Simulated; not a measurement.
Input file:

```yaml
crystal:
  periodic: [false, false, false]
  atoms:
    - {symbol: Al, position_ang: [0.000000, 0.000000, 0.000000]}
    - {symbol: H, position_ang: [3.190581, 0.030283, -0.000167]}
    - {symbol: H, position_ang: [-1.621517, 2.747977, -0.005613]}
    - {symbol: H, position_ang: [-1.569065, -2.778260, 0.005780]}
basis:
  gaussian: {orbitals: cc-pVDZ}
magnetization: {spin_polarized: true, initial_magnetization: 0}
correlation: {method: ccsdt_q, electrons: valence}
output: {forces: true}
```

```sh
$ dft run in.yaml --threads 1 --pin off --events-out ev --progress --plain --max-ram 2393MiB
```

The program prints:

```
571 factors; integrals over basis functions are off by at most 1.6e-7 eV
mean field evaluation 1: about -6616.9385 eV, gradient 5.0e0 eV
mean field evaluation 2: about -6616.9388 eV, gradient 5.0e0 eV
mean field evaluation 4: about -6617.6029 eV, gradient 7.5e-1 eV
mean field evaluation 8: about -6617.6388 eV, gradient 4.0e-3 eV
mean field evaluation 16: about -6617.6535 eV, gradient 6.9e-1 eV
mean field evaluation 32: about -6622.6984 eV, gradient 1.1e-2 eV
mean field evaluation 64: about -6622.6777 eV, gradient 4.9e-1 eV
mean field evaluation 96: about -6622.4218 eV, gradient 4.0e-3 eV
mean field evaluation 128: about -6622.4201 eV, gradient 1.0e-1 eV
mean field evaluation 160: about -6622.2857 eV, gradient 2.2e0 eV
...
cycle  11  -2.79840857 eV  change   -4.8e-7 eV  update   8.2e-7
cycle  12  -2.79840962 eV  change   -1.0e-6 eV  update   8.2e-7
cycle  13  -2.79841100 eV  change   -1.4e-6 eV  update   7.4e-7
cycle  14  -2.79841211 eV  change   -1.1e-6 eV  update   6.3e-7
cycle  15  -2.79841294 eV  change   -8.3e-7 eV  update   5.8e-7
cycle  16  -2.79841354 eV  change   -6.0e-7 eV  update   5.4e-7
cycle  17  -2.79841400 eV  change   -4.6e-7 eV  update   4.5e-7
cycle  18  -2.79841425 eV  change   -2.6e-7 eV  update   3.3e-7
cycle  19  -2.79841435 eV  change   -9.1e-8 eV  update   2.1e-7
cycle  20  -2.79841440 eV  change   -5.9e-8 eV  update   1.5e-7
perturbative correction -0.05271595 eV, -0.0019372754 hartree
the calculation of the forces begins
Total energy: -6624.59684624 eV, -243.4494437863 hartree
Atom 0 at     0.000000     0.000000     0.000000 Å, force     0.018871     0.000180    -0.000001 eV/Å
Atom 1 at     3.190581     0.030283    -0.000167 Å, force    -0.509902    -0.004840     0.000027 eV/Å
Atom 2 at    -1.621517     2.747977    -0.005613 Å, force     0.249683    -0.436718     0.000892 eV/Å
Atom 3 at    -1.569065    -2.778260     0.005780 Å, force     0.241349     0.441379    -0.000918 eV/Å
Dipole moment:    -0.016122    -0.000153     0.000001 e Å
```

Forces (eV/Å):
```
Al   0.019  0.000  0.000
H   -0.510 -0.005  0.000
H    0.250 -0.437  0.001
H    0.241  0.441 -0.001
```

Ran on 1 thread of Arm Neoverse V1, shared host: 51 s wall, 0.34 GiB peak host memory.
